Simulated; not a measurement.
hcp Ti, treated with HSE06 (plane waves, PAW).

An unreconstructed slab of the (0001) face, at its r²SCAN geometry and not relaxed again under HSE06 (forces up to 0.19 eV/Å remain), has 6 atoms, two equal faces of 7.464 Å² each and an energy of -14991.6785 eV. A bulk cell of 2 atoms with the same orientation and in-plane k mesh has -4997.9566 eV. Energies are extrapolated to zero smearing.

Numerical settings: plane-wave cutoff 500 eV, 12×12×1 k mesh (along the axes of the cell as run), Fermi–Dirac smearing 0.1 eV, scalar-relativistic PAW data made under PBE.

Worked out: γ = (E_slab − N E_bulk per atom)/2A = [-14991.6785 − 6 × (-4997.9566/2)]/(2 × 7.464) = 0.1468 eV/Å². With 16.022 J/m² per eV/Å² this is 2.35 J/m², or 1.10 eV per surface cell and face.

Note: exact exchange on metals is sensitive to the k mesh and can open a false gap; the run warned that the count of filled bands differs between k points; the run warned that its SCF threshold was loose for the stress; the run warned of electron density left in the vacuum; the run warned that its exchange threshold was loose for the stress.
